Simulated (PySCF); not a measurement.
Bonds broken one at a time in the series allenyl-X. Isolated molecules, 0 K electronic values unless said otherwise. One relaxed conformer stands for each flexible species; it need not be the lowest. Strings in code marks are SMILES.

Calculation: PySCF with ωB97X-D3(BJ)/def2-TZVP // B3LYP-D3(BJ)/def2-TZVP. 

| species | dipole moment (D) |
|---|---|
| whole molecule (`C(C=C=C)C`) | – |
| whole molecule (`C=C=CF`) | 1.80 |
| radical fragment (`C=C=C[O]`) | 3.43 |
| radical fragment (`[C]#C`) | 0.80 |
